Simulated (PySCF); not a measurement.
Gas-phase reaction: C4H6 (cyclic) + 2 C → C6H6

Method: PySCF energies plus ideal-gas RRHO corrections (1 bar). Table values come from the NASA 1993 polynomials. † marks an energy on the PBE0/def2-TZVP geometry and frequencies. Open shells (unrestricted): C (multiplicity 3); the rest are closed-shell singlets. Spin-orbit splitting is ignored; it lowers the true energy and changes the entropy of C. The table's entry may be an old estimate for C4H6 (cyclic) (not checked at source).

PBE0/def2-SVP† gives ΔH°(298 K) = -1575.8 kJ.

Task: What does LDA/def2-TZVP† give, and where does the table lie?

Result: LDA/def2-TZVP†: -1768.4 kJ. Table: -1507.2 kJ.
